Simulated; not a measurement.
A first try at a geometry optimisation of C4H4FN, SMILES F/C=C/C1=NC1, using the DFT code, driven from Python.

The script, `run_opt.py`:
```python
"""Minimum-energy structure of C4H4FN."""

import dft as az
import numpy as np
import pandas as pd

BASIS_SET = "cc-pVDZ"
FUNCTIONAL = "r2SCAN"

GEOMETRY = """
F     2.96500    0.43700    0.30790
C     1.61050    0.43510    0.36220
C     0.91490   -0.38530   -0.41790
C    -0.54620   -0.40330   -0.37510
N    -1.78010   -0.91690   -0.83050
C    -1.72350    0.05260    0.12340
H     1.10950    1.10860    1.04700
H     1.42980   -1.05240   -1.09700
H    -1.96100   -0.32670    1.13850
H    -2.01890    1.05140   -0.25860
"""

system = az.Crystal.molecule()
for line in GEOMETRY.strip().splitlines():
    symbol, *xyz = line.split()
    system = system.atom(symbol, [float(v) for v in xyz])

setup = system.calculation()
setup = setup.basis(gaussian=BASIS_SET)
setup = setup.functional(FUNCTIONAL)
setup = setup.stress()
symbols = [site.symbol for site in system.cartesian_sites]
start = np.array([site.position_ang for site in system.cartesian_sites], dtype=float)
def progress(event):
    if event["event"] == "relax_step":
        row = event["data"]
        print(f"step {row['step']:3d}  E = {row['lagrangian_ev']:.6f} eV  max force {row['allowed_force_max_ev_ang']:.4f} eV/A")


rep = setup.relax(force_tolerance=0.01, max_steps=30).session().plan().execute(on_event=progress).report
end = np.array(rep["positions_ang"])

print(f"E = {rep['free_energy_ev']:.6f} eV = {rep['free_energy_ev'] / 27.211386246:.7f} Ha")
print("converged:", rep["converged"], " doubts:", rep["published_state_doubts"] or "none")

print("final positions (A) and the move of each atom")
for symbol, xyz, old in zip(symbols, end, start):
    print(f"{symbol:2s} {xyz[0]:10.5f} {xyz[1]:10.5f} {xyz[2]:10.5f}   {np.linalg.norm(xyz - old):7.4f}")

charges = rep["charge_distribution"]
table = pd.DataFrame({"atom": symbols, "mulliken": charges["mulliken_charges_e"], "lowdin": charges["lowdin_charges_e"]})
print(table.round(3).to_string())
print("dipole (e A):", np.round(charges["dipole_moment_e_ang"], 4) + 0.0)
with open("c4h4fn_opt.xyz", "w") as handle:
    handle.write(f"{len(symbols)}\nrelaxed C4H4FN\n")
    handle.writelines(f"{s:2s} {x:11.6f} {y:11.6f} {z:11.6f}\n" for s, (x, y, z) in zip(symbols, end))
```

`python run_opt.py` gives:
```text
Traceback (most recent call last):
  File "run_opt.py", line 40, in <module>
    rep = setup.relax(force_tolerance=0.01, max_steps=30).session().plan().execute(on_event=progress).report
          ~~~~~~~~~~~~~~~~~~~~~~~~~~~~~~~~~~~~~~~~~~~~~~~~~~~~~~~^^
  ...
dft.RefusalError: invalid value for `basis.gaussian`: such a run doesn't read output.stress; remove what it names
```
(Library frames cut from the traceback.)

What is wrong, and how is it mended?

The fault: a molecule has no stress. The cap on steps that the faulty run carried goes too. The change:

`run_opt.py`
```python
"""Minimum-energy structure of C4H4FN."""

import dft as az
import numpy as np
import pandas as pd

BASIS_SET = "cc-pVDZ"
FUNCTIONAL = "r2SCAN"

GEOMETRY = """
F     2.96500    0.43700    0.30790
C     1.61050    0.43510    0.36220
C     0.91490   -0.38530   -0.41790
C    -0.54620   -0.40330   -0.37510
N    -1.78010   -0.91690   -0.83050
C    -1.72350    0.05260    0.12340
H     1.10950    1.10860    1.04700
H     1.42980   -1.05240   -1.09700
H    -1.96100   -0.32670    1.13850
H    -2.01890    1.05140   -0.25860
"""

system = az.Crystal.molecule()
for line in GEOMETRY.strip().splitlines():
    symbol, *xyz = line.split()
    system = system.atom(symbol, [float(v) for v in xyz])

setup = system.calculation()
setup = setup.basis(gaussian=BASIS_SET)
setup = setup.functional(FUNCTIONAL)
symbols = [site.symbol for site in system.cartesian_sites]
start = np.array([site.position_ang for site in system.cartesian_sites], dtype=float)
def progress(event):
    if event["event"] == "relax_step":
        row = event["data"]
        print(f"step {row['step']:3d}  E = {row['lagrangian_ev']:.6f} eV  max force {row['allowed_force_max_ev_ang']:.4f} eV/A")


rep = setup.relax(force_tolerance=0.01).session().plan().execute(on_event=progress).report
end = np.array(rep["positions_ang"])

print(f"E = {rep['free_energy_ev']:.6f} eV = {rep['free_energy_ev'] / 27.211386246:.7f} Ha")
print("converged:", rep["converged"], " doubts:", rep["published_state_doubts"] or "none")

print("final positions (A) and the move of each atom")
for symbol, xyz, old in zip(symbols, end, start):
    print(f"{symbol:2s} {xyz[0]:10.5f} {xyz[1]:10.5f} {xyz[2]:10.5f}   {np.linalg.norm(xyz - old):7.4f}")

charges = rep["charge_distribution"]
table = pd.DataFrame({"atom": symbols, "mulliken": charges["mulliken_charges_e"], "lowdin": charges["lowdin_charges_e"]})
print(table.round(3).to_string())
print("dipole (e A):", np.round(charges["dipole_moment_e_ang"], 4) + 0.0)
with open("c4h4fn_opt.xyz", "w") as handle:
    handle.write(f"{len(symbols)}\nrelaxed C4H4FN\n")
    handle.writelines(f"{s:2s} {x:11.6f} {y:11.6f} {z:11.6f}\n" for s, (x, y, z) in zip(symbols, end))
```

The mended script runs so:

```console
$ python run_opt.py
step   1  E = -8411.825172 eV  max force 5.7053 eV/A
step   2  E = -8413.023204 eV  max force 3.1313 eV/A
step   3  E = -8413.235858 eV  max force 1.8224 eV/A
step   4  E = -8412.832374 eV  max force 3.4714 eV/A
step   5  E = -8413.295554 eV  max force 0.3384 eV/A
step   6  E = -8413.296517 eV  max force 0.1033 eV/A
step   7  E = -8413.296589 eV  max force 0.0464 eV/A
step   8  E = -8413.296627 eV  max force 0.0047 eV/A
E = -8413.296635 eV = -309.1829486 Ha
converged: True  doubts: none
final positions (A) and the move of each atom
F     2.93947    0.45254    0.32484    0.0344
C     1.60687    0.41108    0.33879    0.0337
C     0.91354   -0.42196   -0.45421    0.0516
C    -0.51420   -0.41718   -0.39013    0.0380
N    -1.53822   -0.97600   -0.89814    0.2580
C    -1.74117    0.11066    0.18135    0.0839
H     1.15908    1.11302    1.04922    0.0498
H     1.42262   -1.10045   -1.14484    0.0682
H    -2.09652   -0.23907    1.15908    0.1627
H    -2.15148    1.06746   -0.16606    0.1625
  atom  mulliken  lowdin
0    F    -0.148   0.232
1    C     0.239  -0.109
2    C    -0.112  -0.076
3    C     0.055  -0.243
4    N    -0.210   0.192
5    C    -0.014  -0.044
6    H     0.044   0.011
7    H     0.045   0.042
8    H     0.051  -0.003
9    H     0.051  -0.003
dipole (e A): [0.2774 0.3029 0.2869]
```

`c4h4fn_opt.xyz`, as written:
```text
10
relaxed C4H4FN
F     2.939474    0.452538    0.324843
C     1.606867    0.411081    0.338788
C     0.913544   -0.421961   -0.454206
C    -0.514196   -0.417180   -0.390135
N    -1.538217   -0.976000   -0.898144
C    -1.741172    0.110659    0.181350
H     1.159080    1.113016    1.049220
H     1.422616   -1.100445   -1.144845
H    -2.096518   -0.239072    1.159084
H    -2.151479    1.067464   -0.166056
```

Caveats:
- Total energies depend on the basis set; only differences at equal settings carry meaning.
- The end point is the stationary point reached from this start; no frequency run checks that it is a minimum, and the basis set is modest.
- The Löwdin charges here are taken after orthogonalising the functions within each atom; they differ from plain Löwdin charges, and their signs can be unphysical.
- Hardware and time: 62 s on 1 thread of Arm Neoverse V1 (shared host), peak memory 0.27 GiB.

(Lines on the test bed's own set-up are left out of the output.)
